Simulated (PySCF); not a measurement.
C3H9N, triplet, at the geometry of the source list (a higher spin typed on purpose: for a closed-shell molecule this is an excited state), atoms displaced at random by about 0.03 Å a coordinate; HF/6-31G, gradient (PySCF).

PySCF was given this input:
```python
from pyscf import gto, scf

mol = gto.M(
    atom='''
C    -0.339373    1.313737    0.315027
N    -0.115686   -0.163166    0.452359
C     1.278238   -0.475928    0.271468
C    -0.957401   -0.892887   -0.548802
H    -0.062172    1.691800   -0.736200
H     0.172643    1.812488    1.013317
H    -1.375943    1.518117    0.413039
H     1.687675   -0.213332   -0.724429
H     1.410067   -1.570377    0.496327
H     1.819019    0.137801    1.061371
H    -0.691190   -0.653760   -1.574379
H    -0.836438   -1.902509   -0.314600
H    -2.017957   -0.632521   -0.346858
''',
    basis='6-31g',
    charge=0,
    spin=2,
    verbose=3,
)

mf = scf.UHF(mol)
mf.conv_tol = 1e-4
mf.kernel()
g = mf.nuc_grad_method()
grad = g.kernel()
```

Q: Write the output that PySCF gives for this input, abridged.

A: 
```
converged SCF energy = -172.903592950479  <S^2> = 2.014904  2S+1 = 3.0099196
--------------- UHF gradients ---------------
         x                y                z
0 C     0.0404985424    -0.0024366995     0.0403868642
1 N    -0.0043184452    -0.0508071239     0.1090368831
2 C    -0.0661994142     0.0310118737    -0.0618760040
3 C     0.0553009004     0.0083726240    -0.0223940632
4 H    -0.0035914849     0.0322281360    -0.0248709077
5 H    -0.0438615223    -0.0341869404    -0.0510972564
6 H     0.0210000596     0.0033679643    -0.0050596023
7 H     0.0238594952    -0.0007271751    -0.0060945070
8 H     0.0022990771    -0.0198661243     0.0093984038
9 H     0.0079836399     0.0120824124     0.0165955883
10 H    -0.0124778593    -0.0090177632    -0.0082525131
11 H    -0.0077265166     0.0350270109     0.0018705762
12 H    -0.0127664721    -0.0050481948     0.0023565380
----------------------------------------------
```
